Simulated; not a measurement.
The multiplicity was assumed; other spin states weren't computed.

Cartesian coordinates (Å):
```xyz
25

Mn    -0.0001     0.0000    -0.0001
N      2.3296    -0.0585     0.0655
H      2.7792     0.8303     0.3395
H      2.7106    -0.7471     0.7348
H      2.7879    -0.3028    -0.8275
N      0.0718     2.3296    -0.0532
H      0.3548     2.7759     0.8345
H      0.7364     2.7103    -0.7464
H     -0.8219     2.7915    -0.2886
N     -0.0546     0.0663     2.3296
H      0.8358     0.3375     2.7778
H     -0.7403     0.7381     2.7113
H     -0.3012    -0.8258     2.7887
N     -2.3299    -0.0651     0.0563
H     -2.7884     0.8288     0.2971
H     -2.7786    -0.3421    -0.8320
H     -2.7115    -0.7321     0.7467
N      0.0529    -2.3297    -0.0687
H      0.2993    -2.7895     0.8230
H     -0.8378    -2.7772    -0.3402
H      0.7383    -2.7113    -0.7409
N     -0.0699     0.0573    -2.3296
H      0.8224     0.3011    -2.7898
H     -0.3453    -0.8315    -2.7784
H     -0.7397     0.7461    -2.7093
```
Charge +2, spin multiplicity 6.

Problem. What is the computed highest occupied spin orbital, total energy and charge on the central atom (Mulliken) (r2SCAN-D4/def2-TZVP // PBE-D3(BJ)/def2-SVP)?

Solution. 
```yaml
highest_occupied_spin_orbital: -12.47 eV
total_energy: -1489.9488 Ha
charge on the central atom (Mulliken): 1.00 e
```
